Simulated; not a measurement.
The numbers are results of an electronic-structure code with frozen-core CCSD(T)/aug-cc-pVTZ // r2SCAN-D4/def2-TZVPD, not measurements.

Input:
```yaml
crystal:
  periodic: [false, false, false]
  atoms:
    - { symbol: C, position_ang: [-1.030197, -0.066107, 0.060487] }
    - { symbol: O, position_ang: [0.219382, -0.78095, -0.012619] }
    - { symbol: C, position_ang: [1.306967, -0.002399, -0.076706] }
    - { symbol: O, position_ang: [1.309889, 1.198375, -0.077306] }
    - { symbol: H, position_ang: [-1.800542, -0.831177, 0.105934] }
    - { symbol: H, position_ang: [-1.155522, 0.561372, -0.822436] }
    - { symbol: H, position_ang: [-1.051433, 0.561936, 0.951609] }
    - { symbol: H, position_ang: [2.201459, -0.641052, -0.128962] }
basis:
  gaussian: { orbitals: aug-cc-pVTZ }
correlation:
  method: ccsd_t
```

Output:

```
Functional definition: HF
1604 factors; integrals over basis functions are off by at most 1.2e-3 eV
mean field evaluation 1: about -6197.6907 eV, gradient 4.0e1 eV
mean field evaluation 2: about -6197.6912 eV, gradient 4.0e1 eV
mean field evaluation 4: about -6200.8605 eV, gradient 4.2e0 eV
mean field evaluation 8: about -6200.9197 eV, gradient 4.6e-1 eV
mean field evaluation 16: about -6200.8601 eV, gradient 4.2e0 eV
mean field -6200.92153186 eV, -227.8796631601 hartree, gradient 1.9e-6 eV, S^2 0.000000; 0 other end points of the search recorded, 0 dependent functions left out
4 core orbitals not correlated
reference -6200.92153186 eV, -227.8796631601 hartree; 12, 12 occupied and 260, 260 virtual orbitals, 1604 factors
second order -22.18333646 eV of doubles, -0.00000000 eV of singles
cycle   1  -21.86283138 eV  change    3.2e-1 eV  update   1.2e-1
cycle   2  -22.45263484 eV  change   -5.9e-1 eV  update   3.6e-2
cycle   3  -22.60001792 eV  change   -1.5e-1 eV  update   1.8e-2
cycle   4  -22.57921138 eV  change    2.1e-2 eV  update   4.7e-3
cycle   5  -22.57795453 eV  change    1.3e-3 eV  update   2.2e-3
cycle   6  -22.57915034 eV  change   -1.2e-3 eV  update   6.6e-4
cycle   7  -22.57878583 eV  change    3.6e-4 eV  update   2.7e-4
cycle   8  -22.57861657 eV  change    1.7e-4 eV  update   1.0e-4
cycle   9  -22.57866134 eV  change   -4.5e-5 eV  update   4.2e-5
cycle  10  -22.57867170 eV  change   -1.0e-5 eV  update   1.8e-5
perturbative correction -0.97444315 eV, -0.0358101254 hartree
Total energy: -6224.47464671 eV, -228.7452241662 hartree
```

Cost: about 23 core-minutes (a rough figure).
